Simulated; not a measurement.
Input file:

```yaml
crystal:
  periodic: [false, false, false]
  atoms:
    - {symbol: Al, position_ang: [0.000000, -0.050236, 1.239922]}
    - {symbol: Cl, position_ang: [0.000000, -0.006816, -0.956330]}
    - {symbol: H, position_ang: [0.000000, 1.584516, 0.446218]}
basis:
  gaussian: {orbitals: 6-31G}
magnetization: {spin_polarized: true, initial_magnetization: 5}
hamiltonian: {xc: {name: PBE}}
output: {orbitals: {seedname: orbitals}}
```

```sh
$ dft run in.yaml --threads 1 --pin off --events-out ev --progress --plain --max-ram 4096MiB --backend cpu
```

Task: Roughly how long does this take on 1 thread of AMD EPYC 7R13, shared host, and how much host memory?

Result: 1.2 s wall and 0.12 GiB.

```
310 factors; integrals over basis functions are off by at most 1.4e-4 eV
mean field evaluation 1: about -19111.3200 eV, gradient 1.4e1 eV
mean field evaluation 2: about -19111.1735 eV, gradient 1.7e1 eV
mean field evaluation 4: about -19113.8239 eV, gradient 2.5e-1 eV
mean field evaluation 8: about -19113.8234 eV, gradient 1.3e-2 eV
mean field evaluation 16: about -19113.8234 eV, gradient 7.1e-6 eV
mean field evaluation 32: about -19113.5042 eV, gradient 1.5e0 eV
mean field -19113.82337790 eV, -702.4200533229 hartree, gradient 6.7e-6 eV, S^2 8.751107; 4 other end points of the search recorded, 0 dependent functions left out
reference -19113.82341243 eV, -702.4200545921 hartree; 18, 13 occupied and 10, 15 virtual orbitals, 310 factors
Total energy: -19113.82341243 eV, -702.4200545921 hartree
```
